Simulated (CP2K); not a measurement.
# HNO (nitroxyl): levels of theory compared

Aim: a comparison of 6 runs (HF/3-21G, AM1, DFTB2-UFF, GFN2-xTB, PM3, PM6) of HNO (nitroxyl). 

Program for the calculation: CP2K 2026.2.

### 1 The molecule

HNO: 3 atoms, total charge 0, spin state singlet. As SMILES, `N=O`. The N1–H3 distance was set to 1.382 Å, away from the relaxed value.

Bond lengths: N1–O2 1.190 Å. A long bond or contact: N1–H3 1.382 Å.

### 2 A single-point energy at HF/3-21G (run 1)

run.inp

```
&GLOBAL
  PROJECT_NAME run
  RUN_TYPE ENERGY
  PRINT_LEVEL MEDIUM
&END GLOBAL

&FORCE_EVAL
  METHOD QUICKSTEP
  &DFT
    BASIS_SET_FILE_NAME ./3_21g.basis
    POTENTIAL_FILE_NAME POTENTIAL
    &QS
      METHOD GAPW
      EPS_DEFAULT 1.0E-10
    &END QS
    &MGRID
      CUTOFF 280
      REL_CUTOFF 50
      NGRIDS 4
    &END MGRID
    &POISSON
      PERIODIC NONE
      POISSON_SOLVER WAVELET
    &END POISSON
    &SCF
      SCF_GUESS ATOMIC
      EPS_SCF 1.0E-07
      MAX_SCF 150
      ADDED_MOS 3
      &DIAGONALIZATION
        ALGORITHM STANDARD
      &END DIAGONALIZATION
      &MIXING
        METHOD DIRECT_P_MIXING
        ALPHA 0.4
      &END MIXING
    &END SCF
    &XC
      &XC_FUNCTIONAL NONE
      &END XC_FUNCTIONAL
      &HF
        FRACTION 1
        &SCREENING
          EPS_SCHWARZ 1.0E-10
        &END SCREENING
        &MEMORY
          MAX_MEMORY 1050
        &END MEMORY
      &END HF
    &END XC
    &PRINT
      &MOMENTS
        PERIODIC F
        REFERENCE COM
        MAX_MOMENT 1
      &END MOMENTS
      &MO ON
        ENERGIES T
        OCCUPATION_NUMBERS T
        NDIGITS 6
        &EACH
          QS_SCF 0
        &END EACH
        ADD_LAST NUMERIC
      &END MO
      &LOWDIN ON
      &END LOWDIN
      &HIRSHFELD OFF
      &END HIRSHFELD
    &END PRINT
  &END DFT
  &SUBSYS
    &CELL
      ABC 11.4 11.4 11.4
      PERIODIC NONE
    &END CELL
    &COORD
      N     -0.227324     0.619652    -0.050496
      O      0.811676     0.704062     0.523164
      H     -0.471600    -0.709980    -0.339350
    &END COORD
    &TOPOLOGY
      &CENTER_COORDINATES
      &END CENTER_COORDINATES
    &END TOPOLOGY
    &KIND N
      BASIS_SET 3-21G
      POTENTIAL ALL
      LEBEDEV_GRID 194
      RADIAL_GRID 100
    &END KIND
    &KIND O
      BASIS_SET 3-21G
      POTENTIAL ALL
      LEBEDEV_GRID 194
      RADIAL_GRID 100
    &END KIND
    &KIND H
      BASIS_SET 3-21G
      POTENTIAL ALL
      LEBEDEV_GRID 194
      RADIAL_GRID 100
    &END KIND
  &END SUBSYS
&END FORCE_EVAL
```

Command:

```console
OMP_NUM_THREADS=1 cp2k.psmp -i run.inp -o run.out
```

What it wrote:

```text
CP2K| version string:                                       CP2K version 2026.2
[...]
 GLOBAL| Method name                                                        CP2K
[...]
 GLOBAL| Run type                                                         ENERGY
[...]
 DFT| Spin restricted Kohn-Sham (RKS) calculation                            RKS
 DFT| Multiplicity                                                             1
[...]
 DFT| Charge                                                                   0
[...]
 QS| Method:                                                                GAPW
[...]
 QS| Density cutoff [a.u.]:                                                140.0
[...]
 QS| Relative density cutoff [a.u.]:                                        25.0
[...]
                             - Atoms:                                          3
[...]
                             - Spherical basis functions:                     20
[...]
 Number of electrons:                                                         16
[...]
     1 P_Mix/Diag. 0.40E+00    1.0     0.33033367      -129.1403792230 -1.29E+02
[...]
    18 DIIS/Diag.  0.67E-07    0.5     0.00000003      -128.9991173365 -5.68E-14
  *** SCF run converged in    18 steps ***
[...]
  Overlap energy of the core charge distribution:               0.00000008729302
  Self energy of the core charge distribution:               -122.12017092992252
  Core Hamiltonian energy:                                    -13.38762521627362
  Hartree energy:                                              37.11031861901458
  Exchange-correlation energy:                                  0.00000000000000
  Hartree-Fock Exchange energy:                               -14.90109806883441
[...]
 ENERGY| Total FORCE_EVAL ( QS ) energy [hartree]           -128.999117336518935
[...]
```

Wall time 10 s (1 thread of Arm Neoverse V2, shared host); peak memory 0.71 GiB.

### 3 The energy at AM1 (run 2)

molecule.xyz

```xyz
3

N     -0.227324     0.619652    -0.050496
O      0.811676     0.704062     0.523164
H     -0.471600    -0.709980    -0.339350
```

calc.inp

```
&GLOBAL
  PROJECT calc
  RUN_TYPE ENERGY
  PRINT_LEVEL MEDIUM
&END GLOBAL
&FORCE_EVAL
  METHOD QS
  &DFT
    &QS
      METHOD AM1
      EPS_DEFAULT 1.0E-10
      &SE
        &COULOMB
          CUTOFF [angstrom] 50
          RC_RANGE [angstrom] 0
        &END COULOMB
        &EXCHANGE
          CUTOFF [angstrom] 50
          RC_RANGE [angstrom] 0
        &END EXCHANGE
      &END SE
    &END QS
    ! no periodic images
    &POISSON
      PERIODIC NONE
      POISSON_SOLVER ANALYTIC
    &END POISSON
    &SCF
      SCF_GUESS ATOMIC
      EPS_SCF 1.0E-06
      MAX_SCF 100
      ADDED_MOS 8
      &DIAGONALIZATION
        ALGORITHM STANDARD
      &END DIAGONALIZATION
      &MIXING
        METHOD DIRECT_P_MIXING
        ALPHA 0.4
      &END MIXING
    &END SCF
    &PRINT
      &MOMENTS
        PERIODIC F
        REFERENCE COM
        MAX_MOMENT 1
      &END MOMENTS
      &MO ON
        ENERGIES T
        OCCUPATION_NUMBERS T
        NDIGITS 6
        &EACH
          QS_SCF 0
        &END EACH
        ADD_LAST NUMERIC
      &END MO
      &HIRSHFELD OFF
      &END HIRSHFELD
    &END PRINT
  &END DFT
  ! structure
  &SUBSYS
    &CELL
      ABC 17.3 17.4 16.9
      PERIODIC NONE
    &END CELL
    &TOPOLOGY
      COORD_FILE_NAME molecule.xyz
      COORD_FILE_FORMAT XYZ
      &CENTER_COORDINATES
      &END CENTER_COORDINATES
    &END TOPOLOGY
  &END SUBSYS
&END FORCE_EVAL
```

Command:

```console
OMP_NUM_THREADS=1 cp2k.psmp calc.inp > calc.out
```

What it wrote:

```text
CP2K| version string:                                       CP2K version 2026.2
[...]
 GLOBAL| Method name                                                        CP2K
[...]
 GLOBAL| Run type                                                         ENERGY
[...]
 *** WARNING in qs_environment.F:2210 :: More added MOs requested than     ***
 *** available. The full set of unoccupied MOs will be used. Use           ***
 *** 'ADDED_MOS -1' to always use all available MOs and to get rid of this ***
[...]
                             - Atoms:                                          3
[...]
                             - Spherical basis functions:                      9
[...]
 Number of electrons:                                                         12
[...]
     1 P_Mix/Diag. 0.40E+00    0.0     0.90871181       -17.1513377693 -1.72E+01
[...]
    15 DIIS/Diag.  0.29E-06    0.0     0.00000069       -19.7829361843 -2.97E-11
  *** SCF run converged in    15 steps ***
  Core-core repulsion energy [eV]:                            373.86259331561041
  Core Hamiltonian energy [eV]:                              -873.92646482088674
  Two-electron integral energy [eV]:                          -76.51439763363521
  Electronic energy [eV]:                                    -912.18366363770440
  Total energy [eV]:                                         -538.32107032209399
  Atomic reference energy [eV]:                               539.64591225065203
  Heat of formation [kcal/mol]:                                30.55158308381446
[...]
 SE_DIPOLE| Moment [Debye]          0.61220411       0.97377383       0.44664717
 SE_DIPOLE| Derivative [a.u.]       0.00000000       0.00000000       0.00000000
 ENERGY| Total FORCE_EVAL ( QS ) energy [hartree]            -19.782936184349595
[...]
```

Run time: 0.22 s. Hardware: 1 thread of Arm Neoverse V2, shared host.

Runs 3 to 5 aren't shown in full; the table further down has their settings and results.

### 4 A single-point energy at PM6 (run 6)

molecule.xyz is that of step 3.

molecule.inp

```
&GLOBAL
  PROJECT molecule
  RUN_TYPE ENERGY
  PRINT_LEVEL MEDIUM
&END GLOBAL

&FORCE_EVAL
  METHOD QUICKSTEP
  &DFT
    CHARGE 0
    MULTIPLICITY 1
    &QS
      METHOD PM6
      EPS_DEFAULT 1.0E-10
      &SE
        &COULOMB
          CUTOFF [angstrom] 50
          RC_RANGE [angstrom] 0
        &END COULOMB
        &EXCHANGE
          CUTOFF [angstrom] 50
          RC_RANGE [angstrom] 0
        &END EXCHANGE
      &END SE
    &END QS
    &POISSON
      PERIODIC NONE
      POISSON_SOLVER ANALYTIC
    &END POISSON
    &SCF
      SCF_GUESS ATOMIC
      EPS_SCF 1.0E-06
      MAX_SCF 100
      ADDED_MOS 2
      &DIAGONALIZATION
        ALGORITHM STANDARD
      &END DIAGONALIZATION
      &MIXING
        METHOD DIRECT_P_MIXING
        ALPHA 0.4
      &END MIXING
    &END SCF
    &PRINT
      &MOMENTS
        PERIODIC F
        REFERENCE COM
        MAX_MOMENT 1
      &END MOMENTS
      &MO ON
        ENERGIES T
        OCCUPATION_NUMBERS T
        NDIGITS 6
        &EACH
          QS_SCF 0
        &END EACH
        ADD_LAST NUMERIC
      &END MO
      &HIRSHFELD OFF
      &END HIRSHFELD
    &END PRINT
  &END DFT
  &SUBSYS
    &CELL
      ABC [angstrom] 13.3 13.4 12.9
      PERIODIC NONE
    &END CELL
    &TOPOLOGY
      COORD_FILE_NAME molecule.xyz
      COORD_FILE_FORMAT XYZ
      &CENTER_COORDINATES
      &END CENTER_COORDINATES
    &END TOPOLOGY
  &END SUBSYS
&END FORCE_EVAL
```

Command:

```console
OMP_NUM_THREADS=1 cp2k.psmp molecule.inp > molecule.out
```

What it wrote:

```text
CP2K| version string:                                       CP2K version 2026.2
[...]
 GLOBAL| Method name                                                        CP2K
[...]
 GLOBAL| Run type                                                         ENERGY
[...]
                             - Atoms:                                          3
[...]
                             - Spherical basis functions:                      9
[...]
 Number of electrons:                                                         12
[...]
     1 P_Mix/Diag. 0.40E+00    0.0     0.89399620       -15.3721290523 -1.54E+01
[...]
    16 DIIS/Diag.  0.55E-07    0.0     0.00000010       -17.6706208378 -2.16E-12
  *** SCF run converged in    16 steps ***
  Core-core repulsion energy [eV]:                            347.16276012913323
  Core Hamiltonian energy [eV]:                              -782.20714056396116
  Two-electron integral energy [eV]:                          -91.59533233418402
  Electronic energy [eV]:                                    -828.00480673105312
  Total energy [eV]:                                         -480.84204660191989
  Atomic reference energy [eV]:                               483.06784275065206
  Heat of formation [kcal/mol]:                                51.32808261860841
[...]
 SE_DIPOLE| Moment [Debye]          0.41836037       1.65345996       0.42137823
 SE_DIPOLE| Derivative [a.u.]       0.00000000       0.00000000       0.00000000
 ENERGY| Total FORCE_EVAL ( QS ) energy [hartree]            -17.670620837832402
[...]
```

Run time: 0.22 s. Hardware: 1 thread of Arm Neoverse V2, shared host.

### 5 All runs side by side

```csv
run,level,scheme,SCF convergence threshold,energy (Eh),dipole moment (D),HOMO energy (eV),LUMO energy (eV),wall time
1,HF/3-21G,GAPW,1e-07,-128.999117,1.48,-10.75,2.62,10 s
2,AM1,–,1e-06,-19.782936,1.23,-10.44,-0.24,0.22 s
3,DFTB2-UFF,–,1e-07,-5.968996,0.50,–,–,0.32 s
4,GFN2-xTB,–,1e-07,-7.330423,0.83,-11.07,-10.14,0.22 s
5,PM3,–,1e-06,-17.191779,1.19,-10.01,-0.34,0.22 s
6,PM6,–,1e-06,-17.670621,1.76,-9.46,-0.97,0.22 s
```

### 6 Outcome

| quantity | value |
| --- | --- |
| run 6: total energy | -17.67062 Eh |
| run 6: dipole moment | 1.76 D |
| run 6: HOMO energy | -9.46 eV |
| run 6: LUMO energy | -0.97 eV |
| run 6: HOMO–LUMO gap | 8.48 eV |
| run 6: heat of formation | 51.3 kcal/mol |

The dipole moment (its size) runs from 0.50 D (DFTB2-UFF) to 1.76 D (PM6). Some of these are taken from atomic charges alone. Over runs 1, 2, 4, 5, 6 the HOMO–LUMO gap runs from 0.93 eV (GFN2-xTB) to 13.37 eV (HF/3-21G). The two ends differ in method and basis and Hamiltonian. Force-field and semi-empirical energies have zeros of their own, so their totals don't compare. All runs together took 11 s, the longest 10 s.
